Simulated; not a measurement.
Sr2Ru: from a trial structure to a relaxed crystal

Level of theory: DFT PBE, scalar-relativistic, plane waves, PAW. Cutoff 420 eV, Γ-centred k mesh, Gaussian smearing, no spin polarisation in the final step.

The start puts Sr2Ru on the cubic Laves (C15) structure type (Fd-3m, No. 227), with Ru in place of Mg, Sr in place of Cu, at a guessed volume.

```xyz
6
Lattice="0.0000 4.2876 4.2876 4.2876 0.0000 4.2876 4.2876 4.2876 0.0000" Properties=species:S:1:pos:R:3 pbc="T T T"
Sr    5.3595    5.3595    5.3595
Sr    5.3595    3.2157    3.2157
Sr    3.2157    3.2157    5.3595
Sr    3.2157    5.3595    3.2157
Ru    0.0000    0.0000    0.0000
Ru    2.1438    2.1438    2.1438
```

Cell and atoms relax at zero pressure; the relaxation can't lower the symmetry of the start.

Energies over the elements count from the elements' standard structures at the same level, with no empirical corrections.

(1) Describe the relaxed structure.

(2) What are its volume, energy, density and gap?

## Answers

(1) It keeps Fd-3m (No. 227). The result has the cubic Laves (C15) structure. Conventional cell: a = 8.955 Å. Sr is coordinated by 6 Sr at 3.17 Å and 6 Ru at 3.71 Å; around Ru lie 12 Sr at 3.71 Å and 4 Ru at 3.88 Å.

```xyz
6
Lattice="0.0000 4.4774 4.4774 4.4774 0.0000 4.4774 4.4774 4.4774 0.0000" Properties=species:S:1:pos:R:3 pbc="T T T"
Sr    1.1194    1.1194    1.1194
Sr    1.1194    3.3581    3.3581
Sr    3.3581    3.3581    1.1194
Sr    3.3581    1.1194    3.3581
Ru    4.4774    4.4774    4.4774
Ru    6.7162    6.7162    6.7162
```

(2) The volume per atom is 29.92 Å³. The density is 5.11 g/cm³. The energy over the elements is 1.56 eV/atom and the gap on the 8×8×8 mesh is 0 eV (a metal).

The final run used a 8×8×8 mesh on its 6-atom cell and 0.10 eV smearing. For metals, differences of a few meV/atom aren't resolved. A structure relaxed within its symmetry needn't be a true minimum. The steps took of the order of 90 core-seconds in all.

Cost: 3 runs of about 1.5 core-minutes in all, on Intel Xeon Platinum 8375C (Ice Lake) (shared hosts).